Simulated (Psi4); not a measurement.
# B3LYP/6-31G(d) (Cartesian functions) run of C4H6O2 (methyl acrylate)

Aim: the energy change on altering one bond length of C4H6O2 (methyl acrylate) at B3LYP/6-31G* (Cartesian functions), from 2 runs. 

The results are computed with Psi4 1.11.

5 further runs of the same task are left out: 4 that didn't finish, 1 set aside as unsound or not needed.

### Step 1. The molecule

C4H6O2 has 12 atoms, charge 0, and is taken as a singlet. SMILES: `C=CC(=O)OC`. Geometry: relaxed at PBE0-D4/def2-TZVP. This is one conformer, not always the lowest.

Bond lengths: C1–C2 1.325 Å, C2–C3 1.478 Å, C3–O4 1.203 Å, C3–O5 1.341 Å, O5–C6 1.423 Å, C1–H7 1.084 Å, C1–H8 1.083 Å, C2–H9 1.084 Å, C6–H10 1.091 Å, C6–H11 1.088 Å, C6–H12 1.091 Å. Some angles: C1–C2–C3 120.5°, C2–C3–O4 125.8°, C2–C3–O5 110.7°, O4–C3–O5 123.5°, C3–O5–C6 115.1°, C1–C2–H9 122.5°, C3–C2–H9 117.0°, C2–C1–H7 120.1°, C2–C1–H8 121.6°, O5–C6–H10 110.6°.

### Step 2. Energy and forces at B3LYP/6-31G(d) (Cartesian functions)

File job.dat:

```
memory 1600 MB

molecule {
  C     -2.188400     1.173500     0.033200
  C     -0.898000     1.068600     0.317400
  C     -0.132300    -0.126500    -0.095900
  O     -0.573100    -1.071600    -0.696400
  O      1.147600    -0.025700     0.290700
  C      1.973000    -1.129800    -0.060300
  H     -2.692500     0.379400    -0.506600
  H     -2.765600     2.041400     0.327700
  H     -0.356100     1.838200     0.854600
  H      1.998300    -1.261200    -1.143100
  H      2.964900    -0.893300     0.318300
  H      1.599100    -2.048400     0.394500
  symmetry c1
}

set globals {
  basis                6-31G*
  puream               false
  e_convergence        1e-09
  d_convergence        1e-08
  scf_type             pk
  dft_radial_points    99
  dft_spherical_points 590
}

E, wfn = gradient("b3lyp", return_wfn=True)
oeprop(wfn, "MAYER_INDICES", "QUADRUPOLE", "LOWDIN_CHARGES")
print_variables()
```

Command:

```
$ psi4 -i job.dat -o job.out -n 1
```

job.out:

```text
[...]
  Running in c1 symmetry.
[...]
  Nuclear repulsion =  228.790797060574903
[...]
  Multiplicity = 1
[...]
  Nalpha       = 23
  Nbeta        = 23
[...]
    Number of basis functions: 102
[...]
   @RKS iter   1:  -306.15528908352650   -3.82152e-01   8.12573e-03 ADIIS/DIIS
[...]
   @RKS iter  13:  -306.46707636208896   -6.25278e-13   5.29868e-09 DIIS
[...]
  @RKS Final Energy:  -306.46707636208896
   => Energetics <=
    Nuclear Repulsion Energy =            228.7907970605749028
    One-Electron Energy =                -869.7387835745046232
    Two-Electron Energy =                 367.7398225853203826
    DFT Exchange-Correlation Energy =     -33.2589124334796793
    Empirical Dispersion Energy =           0.0000000000000000
    VV10 Nonlocal Energy =                  0.0000000000000000
    Total Energy =                       -306.4670763620889602
[...]
  -Total Gradient:
     Atom            X                  Y                   Z
    ------   -----------------  -----------------  -----------------
       1        0.008270178288    -0.000880808374     0.001704623061
       2       -0.006524570417    -0.002208698254    -0.002832054417
       3        0.001025285920    -0.011552314772    -0.005687540830
       4        0.008276580041     0.016521113268     0.010652885982
       5       -0.007512229565    -0.006187864252    -0.005132165374
       6       -0.003786137047     0.004132083269     0.001118500964
       7        0.001363615589     0.000573868336     0.000657610090
       8        0.001701673621    -0.001176499116    -0.000160042770
       9       -0.000885457058    -0.001195810192    -0.000842863052
      10       -0.000331358265     0.000534871017     0.001845230505
      11       -0.001897461298    -0.000350365242    -0.000681528781
      12        0.000307388739     0.001794017607    -0.000638850043
[...]
 Multipole Moments:
 ------------------------------------------------------------------------------------
     Multipole            Electronic (a.u.)      Nuclear  (a.u.)        Total (a.u.)
 ------------------------------------------------------------------------------------
 L = 1.  Multiply by 2.5417464519 to convert [e a0] to [Debye]
 Dipole X            :         -0.7351777            1.0318758            0.2966981
 Dipole Y            :         -0.0034953            0.4183176            0.4148224
 Dipole Z            :         -0.1936959            0.4841016            0.2904057
 Magnitude           :                                                    0.5868926
 L = 2.  Multiply by 1.3450342976 to convert [e a0^2] to [Debye ang]
 Quadrupole XX       :       -380.6642481          358.7903361          -21.8739119
 Quadrupole XY       :        159.2020959         -163.0432554           -3.8411595
[...]
```

Run time: 27 s. Hardware: 1 thread of Intel Xeon 6975P-C (Granite Rapids), shared host; peak memory 0.76 GiB.

### Step 3. The distorted shape: the energy at B3LYP/6-31G(d) (Cartesian functions)

File input.dat:

```
memory 1600 mb

molecule mol {
  C     -2.122274     1.315277     0.123283
  C     -0.831874     1.210377     0.407483
  C     -0.066174     0.015277    -0.005817
  O     -0.573100    -1.071600    -0.696400
  O      1.213726     0.116077     0.380783
  C      2.039126    -0.988023     0.029783
  H     -2.626374     0.521177    -0.416517
  H     -2.699474     2.183177     0.417783
  H     -0.289974     1.979977     0.944683
  H      2.064426    -1.119423    -1.053017
  H      3.031026    -0.751523     0.408383
  H      1.665226    -1.906623     0.484583
  symmetry c1
}

set puream false
set e_convergence 1e-09
set d_convergence 1e-08
set scf_type pk
set dft_radial_points 99
set dft_spherical_points 590

e_tot, wfn = energy('b3lyp/6-31G*', return_wfn=True)
oeprop(wfn, 'QUADRUPOLE', 'MAYER_INDICES', 'MULLIKEN_CHARGES')
print_variables()
```

Command:

```
$ psi4 -n 1 input.dat output.dat
```

output.dat, cut to the lines that bear on the results:

```text
[...]
  Running in c1 symmetry.
[...]
  Nuclear repulsion =  223.570552885587631
[...]
  Multiplicity = 1
[...]
  Nalpha       = 23
  Nbeta        = 23
[...]
    Number of basis functions: 102
[...]
   @RKS iter   1:  -306.11419942327387   -6.08667e-01   8.28105e-03 DIIS/ADIIS
[...]
   @RKS iter  13:  -306.43812387168333   -1.25056e-12   5.91698e-09 DIIS
[...]
  @RKS Final Energy:  -306.43812387168333
   => Energetics <=
    Nuclear Repulsion Energy =            223.5705528855876310
    One-Electron Energy =                -859.4152189676684657
    Two-Electron Energy =                 362.5607801076567398
    DFT Exchange-Correlation Energy =     -33.1542378972592218
    Empirical Dispersion Energy =           0.0000000000000000
    VV10 Nonlocal Energy =                  0.0000000000000000
    Total Energy =                       -306.4381238716833309
[...]
 Multipole Moments:
 ------------------------------------------------------------------------------------
     Multipole            Electronic (a.u.)      Nuclear  (a.u.)        Total (a.u.)
 ------------------------------------------------------------------------------------
 L = 1.  Multiply by 2.5417464519 to convert [e a0] to [Debye]
 Dipole X            :         -0.6890413            1.1008240            0.4117827
 Dipole Y            :          0.0849257            0.5661456            0.6510713
 Dipole Z            :         -0.1362244            0.5780293            0.4418048
 Magnitude           :                                                    0.8880599
 L = 2.  Multiply by 1.3450342976 to convert [e a0^2] to [Debye ang]
 Quadrupole XX       :       -382.2787605          360.8870818          -21.3916788
 Quadrupole XY       :        154.3779291         -158.7750490           -4.3971199
[...]
  Mulliken Charges: (a.u.)
   Center  Symbol    Alpha    Beta     Spin     Total
[...]
```

It took 22 s on 1 thread of Intel Xeon 6975P-C (Granite Rapids), shared host; peak memory 0.76 GiB.

### Step 4. Outcome

Level: B3LYP/6-31G* (Cartesian functions).

| quantity | value |
| --- | --- |
| first shape: total energy | -306.46708 Eh |
| first shape: dipole moment | 1.49 D |
| first shape: HOMO energy | -7.43 eV |
| first shape: LUMO energy | -1.12 eV |
| first shape: HOMO–LUMO gap | 6.32 eV |
| first shape: largest force on an atom | 1.097 eV/Å |
| distorted shape: total energy | -306.43812 Eh |
| distorted shape: dipole moment | 2.26 D |
| distorted shape: HOMO energy | -6.95 eV |
| distorted shape: LUMO energy | -1.64 eV |
| distorted shape: HOMO–LUMO gap | 5.31 eV |
| energy change with the C3–O4 bond stretched from 1.203 to 1.384 Å | 0.788 eV |

**Reading.** With the C3–O4 bond stretched from 1.203 to 1.384 Å the energy rises by 0.79 eV (76.0 kJ/mol). The first shape isn't relaxed at this level, so the change isn't measured from a minimum. The largest force (first shape) is 1.10 eV/Å: the shape isn't a stationary point for this species at this level.
